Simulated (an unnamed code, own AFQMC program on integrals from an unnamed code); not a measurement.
Two steps: the unnamed code writes the Fock matrix and Cholesky factors of the valence space, and afqmc projects on them the lowest state that overlaps trial and start.

```yaml
crystal:
  periodic: [false, false, false]
  atoms:
    - {symbol: C, position_ang: [-0.939547, -0.176594, 0.609185]}
    - {symbol: Ta, position_ang: [0.734180, -0.456031, -0.712002]}
    - {symbol: F, position_ang: [2.016885, -1.451913, 0.235511]}
    - {symbol: F, position_ang: [0.378229, 0.371313, -2.361672]}
    - {symbol: H, position_ang: [-1.424513, -1.123067, 0.910610]}
    - {symbol: H, position_ang: [-0.686611, 0.391668, 1.522857]}
    - {symbol: H, position_ang: [-1.696622, 0.414724, 0.058911]}
basis:
  gaussian: {orbitals: def2-SVP}
magnetization: {spin_polarized: true, initial_magnetization: 2}
correlation: {method: ccsd_t, electrons: outside_noble_gas, hamiltonian_folder: ham}
```

```sh
$ dft run in.yaml --threads 1 --pin off --events-out ev --progress --plain --max-ram 24576MiB --backend cuda --devices 0, --max-vram 18GiB
```

Options of the walk:

```
--method phaseless --trial cisd --walkers 2200 --populations 20 --least-time 60 --time-step 0.005 --steps-per-block 50 --equilibration-blocks 40 --max-blocks 4000 --target-error 0.0003 --factor-cut 1e-05 --start spin_pure --seed 3864 --release-times 0.24,0.48,0.8,1.2 --release-step 0.04 --release-every 5 --taylor-order 6
```

Times are imaginary, in 1/Eh. The walk had a cap of 368 s. With eight or more populations the least sampling time is a fifth of least-time, and the error comes from their spread. Core potentials past Kr, no spin–orbit coupling.

```
orbitals 82  electrons 14 12  factors 698 of 873
reference energy -294.79609034 Eh
CCSD correlation -0.64424966 Eh in 17 cycles, weight of the determinant in the CISD state 0.8196
energy of the start -295.439600 Eh
 block  time / (1/Eh)  mean weight  energy / Eh
     1     0.250  0.9996  -295.423522
     2     0.500  1.0008  -295.434735
     3     0.750  0.9994  -295.444366
     4     1.000  1.0009  -295.444955
     5     1.250  0.9996  -295.452243
     7     1.750  0.9997  -295.452392
     9     2.250  0.9995  -295.457113
    13     3.250  1.0003  -295.456959
    21     5.250  1.0003  -295.456910
    29     7.250  1.0001  -295.457433
    37     9.250  0.9995  -295.458258
    45    11.250  1.0001  -295.461382
    53    13.250  0.9991  -295.459944
    61    15.250  1.0002  -295.460870
    69    17.250  1.0000  -295.457839
    77    19.250  1.0003  -295.459192
    85    21.250  0.9996  -295.461595
    93    23.250  0.9998  -295.458076
   101    25.250  0.9996  -295.456410
   109    27.250  0.9994  -295.463513
   117    29.250  0.9998  -295.456145
   125    31.250  1.0000  -295.460425
   133    33.250  1.0002  -295.460573
   141    35.250  0.9999  -295.457989
   149    37.250  1.0002  -295.462434
   157    39.250  0.9997  -295.458489
   165    41.250  0.9990  -295.461761
   169    42.250  1.0001  -295.455002
   173    43.250  1.0000  -295.458342
   181    45.250  1.0003  -295.462188
   189    47.250  0.9999  -295.459757
error from the spread of 20 populations
released: time / (1/Eh)  energy / Eh  error  mean overlap
  0.24  -295.459565  0.000361  0.9927
  0.48  -295.459606  0.000431  0.9857
  0.80  -295.458985  0.000340  0.9814
  1.20  -295.459159  0.000731  0.9759
energy -295.459270 +/- 0.000273 Eh
(rows thinned)
```

(1) Estimate how long the walk took on 1 × NVIDIA H100 80GB HBM3 with 2 threads of AMD EPYC 7R13 Processor (Zen 3), with other jobs on the host (the card was shared).

The run passed its tests (sampling time, drift between the halves within three errors, error under three times the target), which doesn't prove that it has relaxed.

Against this walk (error 7.4 meV) on the same determinant: CCSD(T) 79.6 meV higher. The error is statistical and leaves out the bias of the constraint. Released to 0.80 1/Eh the energy moves by 8 ± 12 meV (both errors), within twice the noise.

Cautions: constraint bias not in the error; no spin-orbit coupling; outer-core shells of the metal frozen; higher spins were not checked.

Answers

(1) 5.4 min of wall time.
